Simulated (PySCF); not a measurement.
**Löwdin shares of the frontier orbitals**

Species: C3H5F.
Cartesian coordinates in Å at the GFN2-xTB level; atoms count from 1:
```
atom  x, y, z in Å
F1     1.643   -0.419    0.905
C2     0.813   -0.109   -0.133
C3    -0.572   -0.661   -0.108
C4    -0.335    0.803    0.139
H5     1.383   -0.045   -1.052
H6    -1.014   -0.972   -1.042
H7    -0.844   -1.273    0.737
H8    -0.610    1.517   -0.621
H9    -0.450    1.164    1.150
```

Computed, not measured: TDDFT B3LYP/def2-SVPD, vertical, gas phase, core orbitals frozen in the response (PySCF 2.14.0, density-fitted response routines).

Kohn–Sham orbitals with the atoms that hold most of them (Löwdin shares over 4%, at most four atoms; ? is withheld):

```tsv
orbital	ε (eV)	atoms
HOMO-3	-10.97	F1 56%, C2 12%, C3 10%, C4 10%
HOMO-2	-10.39	C3 26%, C4 26%, H7 12%, H9 12%
HOMO-1	-8.55	?
HOMO	-8.02	C2 29%, F1 24%, C4 18%, C3 18%
LUMO	?	?
LUMO+1	1.09	H7 16%, H9 16%, H5 16%, C2 13%
LUMO+2	1.25	C4 15%, C3 15%, H6 15%, H8 15%
```

Give the leading atoms of the LUMO.

C2 (bonded to 2 C, F and H) 17%; C4 (bonded to 2 C and 2 H) 17%; C3 (bonded to 2 C and 2 H) 17%; H8 (bonded to C) 14%. By element: carbon 52%, hydrogen 14% or more.

Which atoms hold the HOMO-1, and with what shares?

C3 (bonded to 2 C and 2 H) 29%; C4 (bonded to 2 C and 2 H) 29%; C2 (bonded to 2 C, F and H) 14%; F1 (bonded to C) 13%. By element: carbon 71%, fluorine 13%.

What is the LUMO energy, and the HOMO–LUMO gap?

ε(LUMO) = 0.66 eV; the gap is 8.69 eV (0.3192 hartree).

The HOMO–LUMO gap is 8.69 eV. Where does the response calculation put the lowest singlet, and from which orbitals?

S1 is at 7.62 eV (f = 0.0037), 1.07 eV below the gap, made of HOMO→LUMO (95%). 

One configuration dominates each of S1, S2, S3 and S5. Which, and how do the shares of the two leading atoms of either orbital change from the occupied to the empty one?

- S1 (7.62 eV, f 0.0037), HOMO→LUMO (95%): C2 29% → 17%, F1 24% → at most 14%, C4 18% → 17%
- S2 (8.04 eV, f 0.016), HOMO→LUMO+1 (93%): C2 29% → 13%, F1 24% → at most 14%, H7 at most 11% → 16%, H9 at most 11% → 16%
- S3 (8.15 eV, f 0.0019), HOMO-1→LUMO (95%): C3 29% → 17%, C4 29% → 17%, C2 14% → 17%
- S5 (8.57 eV, f 0.017), HOMO-1→LUMO+1 (94%): C3 29% → at most 14%, C4 29% → at most 14%, H7 at most 14% → 16%, H9 at most 14% → 16%

Löwdin shares depend on the basis, the more so with diffuse functions.

On one thread of an Arm Neoverse V1, no GPU, on a shared host, this took 7.9 s of wall time.
